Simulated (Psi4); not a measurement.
# BP86/def2-QZVP (density fitting, sweep point 5) run of PH2F (phosphinous fluoride(8ci,9ci))

What is the vertical singlet–triplet gap of PH2F (phosphinous fluoride(8ci,9ci)) at BP86/def2-QZVP (density fitting, sweep point 5)? The job is set up through a Python script.

The calculation is run with Psi4 1.11.

## (1) The structure to begin with

PH2F: 4 atoms, total charge 0, spin state singlet. As SMILES, `FP`. Geometry: relaxed at GFN2-xTB.

Bond lengths: F1–P2 1.632 Å, P2–H3 1.406 Å, P2–H4 1.406 Å. Angles: F1–P2–H3 93.5°, F1–P2–H4 93.5°, H3–P2–H4 91.6°.

## (2) A single-point energy at BP86/def2-QZVP (density fitting, sweep point 5)

Contents of run.py:

```python
import psi4

psi4.set_memory(1600000000)
psi4.set_num_threads(1)
psi4.set_output_file('fh2p.out', False)

molecule = psi4.geometry("""
0 1
F      2.19310276     1.26394332    -0.42076642
P     -0.13611697    -0.69746012    -0.90644493
H     -1.99160126     1.08519412    -0.24483292
H     -0.06538452    -1.65167732     1.57206316
units bohr
symmetry c1
""")

psi4.set_options({
    'reference': 'rks',
    'puream': True,
    'scf_type': 'df',
    'dft_radial_points': 99,
    'dft_spherical_points': 590,
})

energy_value = psi4.energy('bp86/def2-QZVP')
print(f'bp86/def2-QZVP energy: {energy_value:.10f} Eh')
```

Run with:

```console
$ python run.py
```

fh2p.out:

```text
[...]
  Running in c1 symmetry.
[...]
  Nuclear repulsion =   59.629017546950799
[...]
  Multiplicity = 1
[...]
  Nalpha       = 13
  Nbeta        = 13
[...]
    Number of basis functions: 187
[...]
   @DF-RKS iter   1:  -442.43639446856537   -2.00482e-01   2.87924e-03 DIIS/ADIIS
[...]
   @DF-RKS iter   8:  -442.51447335948654   -9.37023e-08   4.73888e-07 DIIS
[...]
    Orbital Energies [Eh]
    ---------------------
    Doubly Occupied:
       1A    -76.391984     2A    -24.279679     3A     -6.356736
       4A     -4.576674     5A     -4.571273     6A     -4.567023
       7A     -1.098525     8A     -0.597386     9A     -0.437013
      10A     -0.416166    11A     -0.388303    12A     -0.322303
      13A     -0.251416
[...]
  @DF-RKS Final Energy:  -442.51447335948654
   => Energetics <=
    Nuclear Repulsion Energy =             59.6290175469507986
    One-Electron Energy =                -731.2300557340654450
    Two-Electron Energy =                 263.5824857233164948
    DFT Exchange-Correlation Energy =     -34.4959208956883572
    Empirical Dispersion Energy =           0.0000000000000000
    VV10 Nonlocal Energy =                  0.0000000000000000
    Total Energy =                       -442.5144733594865443
[...]
 Multipole Moments:
 ------------------------------------------------------------------------------------
     Multipole            Electronic (a.u.)      Nuclear  (a.u.)        Total (a.u.)
 ------------------------------------------------------------------------------------
 L = 1.  Multiply by 2.5417464519 to convert [e a0] to [Debye]
 Dipole X            :          1.5944064           -2.0531182           -0.4587118
 Dipole Y            :          0.3429712           -0.5726232           -0.2296520
 Dipole Z            :         -1.1736175            1.3138706            0.1402531
 Magnitude           :                                                    0.5318152
[...]
```

The script printed:

```text
bp86/def2-QZVP energy: -442.5144733595 Eh
```

It took 14 s on 1 thread of AMD EPYC 7B13 (Zen 3), shared host; peak memory 1.3 GiB.

## (3) The triplet

Contents of run.py:

```python
import psi4

psi4.set_memory('1600 MB')
psi4.set_num_threads(1)
psi4.core.set_output_file('run.log', False)

molecule = psi4.geometry("""
0 3
F      2.19310276     1.26394332    -0.42076642
P     -0.13611697    -0.69746012    -0.90644493
H     -1.99160126     1.08519412    -0.24483292
H     -0.06538452    -1.65167732     1.57206316
units au
symmetry c1
""")

psi4.set_options({
    'basis': 'def2-QZVP',
    'reference': 'uks',
    'puream': True,
    'scf_type': 'df',
    'dft_radial_points': 99,
    'dft_spherical_points': 590,
    'maxiter': 150,
})

result, w = psi4.energy('bp86', return_wfn=True)
print(f'bp86 energy: {result:.10f} Eh')
for k, v in sorted(psi4.core.scalar_variables().items()):
    print(f'{k:45s} {v:18.10f}')
```

Run with:

```console
$ python run.py
```

run.log:

```text
[...]
  Running in c1 symmetry.
[...]
  Nuclear repulsion =   59.629017546950799
[...]
  Multiplicity = 3
[...]
  Nalpha       = 14
  Nbeta        = 12
[...]
    Number of basis functions: 187
[...]
   @DF-UKS iter   1:  -442.27334398596128   -3.74312e-02   2.94623e-03 DIIS/ADIIS
[...]
   @DF-UKS iter   9:  -442.36264947668036   -1.05855e-07   8.87917e-07 DIIS
[...]
   @S^2 Observed:                2.002792717E+00
[...]
    Orbital Energies [Eh]
    ---------------------
    Alpha Occupied:
       1A    -76.429253     2A    -24.293890     3A     -6.389433
       4A     -4.608998     5A     -4.604514     6A     -4.603533
       7A     -1.114081     8A     -0.625307     9A     -0.457605
      10A     -0.432315    11A     -0.416163    12A     -0.338531
      13A     -0.308022    14A     -0.112347
    Alpha Virtual:
      15A     -0.051341    16A     -0.001790    17A      0.088795
      18A      0.090921    19A      0.101715    20A      0.133647
      21A      0.161854    22A      0.168323    23A      0.175234
      24A      0.196883    25A      0.254430    26A      0.312986
[...]
  @DF-UKS Final Energy:  -442.36264947668036
   => Energetics <=
    Nuclear Repulsion Energy =             59.6290175469507986
    One-Electron Energy =                -730.5776210959187438
    Two-Electron Energy =                 263.0527010704772692
    DFT Exchange-Correlation Energy =     -34.4667469981896701
    Empirical Dispersion Energy =           0.0000000000000000
    VV10 Nonlocal Energy =                  0.0000000000000000
    Total Energy =                       -442.3626494766803603
[...]
 Multipole Moments:
 ------------------------------------------------------------------------------------
     Multipole            Electronic (a.u.)      Nuclear  (a.u.)        Total (a.u.)
 ------------------------------------------------------------------------------------
 L = 1.  Multiply by 2.5417464519 to convert [e a0] to [Debye]
 Dipole X            :          1.7298812           -2.0531182           -0.3232370
 Dipole Y            :          0.3836186           -0.5726232           -0.1890045
 Dipole Z            :         -1.2559399            1.3138706            0.0579307
 Magnitude           :                                                    0.3788943
[...]
```

Standard output:

```text
bp86 energy: -442.3626494767 Eh
CURRENT ENERGY                                   -442.3626494767
CURRENT REFERENCE ENERGY                         -442.3626494767
DD SOLVATION ENERGY                                 0.0000000000
DFT FUNCTIONAL TOTAL ENERGY                      -442.3626494767
DFT TOTAL ENERGY                                 -442.3626494767
DFT VV10 ENERGY                                     0.0000000000
DFT XC ENERGY                                     -34.4667469982
GRID ELECTRONS ALPHA                               13.9999999601
GRID ELECTRONS BETA                                11.9999999713
GRID ELECTRONS TOTAL                               25.9999999314
NUCLEAR REPULSION ENERGY                           59.6290175470
ONE-ELECTRON ENERGY                              -730.5776210959
PCM POLARIZATION ENERGY                             0.0000000000
PE ENERGY                                           0.0000000000
SCF ITERATION ENERGY                             -442.3626494767
SCF ITERATIONS                                      9.0000000000
SCF TOTAL ENERGY                                 -442.3626494767
TWO-ELECTRON ENERGY                               263.0527010705
XC GRID RADIAL POINTS                              99.0000000000
XC GRID SPHERICAL POINTS                          590.0000000000
XC GRID TOTAL POINTS                           225653.0000000000
```

Run time: 23 s. Hardware: 1 thread of AMD EPYC 7B13 (Zen 3), shared host; peak memory 1.3 GiB.

## (4) Summary of results

Level: BP86/def2-QZVP (density fitting, sweep point 5).

```
                                        quantity          value
                           singlet: total energy  -442.51447 Eh
                          singlet: dipole moment         1.35 D
                            singlet: HOMO energy       -6.84 eV
                            singlet: LUMO energy       -2.05 eV
                          singlet: HOMO–LUMO gap        4.79 eV
                           triplet: total energy  -442.36265 Eh
                          triplet: dipole moment         0.96 D
     triplet: HOMO energy (highest over α and β)       -3.06 eV
                                   triplet: ⟨S²⟩          2.003
vertical energy of the triplet above the singlet       4.131 eV
```

**Reading.** At this shape the triplet lies 4.13 eV (95 kcal/mol) above the singlet.
